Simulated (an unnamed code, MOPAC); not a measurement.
Gas-phase reaction in SMILES: [NH+]#[C-] (CHN) [methanidylidyneazanium] → [C-]#[N+] + H atom (the H-N bond breaks)

Wanted: bond dissociation energy (enthalpy at 298 K), in kcal/mol. Set-up: UHF or UKS for open shells; non-relativistic; 6-31G* and kin with 6d, 5d where marked; dispersion terms only where a functional's name holds one; no spin-orbit coupling. Ab initio and DFT rows: single points at B3LYP-D3(BJ) geometries (unnamed code), with unscaled harmonic terms from B3LYP/6-31G* at its own minima. Semi-empirical rows: MOPAC heats of formation at their own minima for 298 K.

```csv
species,coefficient,"E at B3LYP/6-31G* (unnamed code), Eh","E at PBE/def2-TZVPD (unnamed code), Eh","H(298 K) - E, kcal/mol","heat of formation at AM1 (MOPAC), kcal/mol"
[C-]#[NH+] (CHN),-1,-93.39577,-93.32322,12.20,48.82
[C-]#[N+],+1,-92.71146,-92.64252,5.16,112.27
H atom,+1,-0.50027,-0.49962,1.48,52.10
```

 1 Eh = 627.5095 kcal/mol.

**Question.** Compute it at each level from the table.

**Answer.** 
- B3LYP/6-31G*: the sum of coefficient times E is 0.18404 Eh, or 115.49 kcal/mol; the thermal terms add -5.56. Result: 109.9 kcal/mol.
- PBE/def2-TZVPD: the sum of coefficient times E is 0.18108 Eh, or 113.63 kcal/mol; the thermal terms add -5.56. Result: 108.1 kcal/mol.
- AM1: the sum of coefficient times heat of formation is 115.55 kcal/mol; it needs no thermal term.
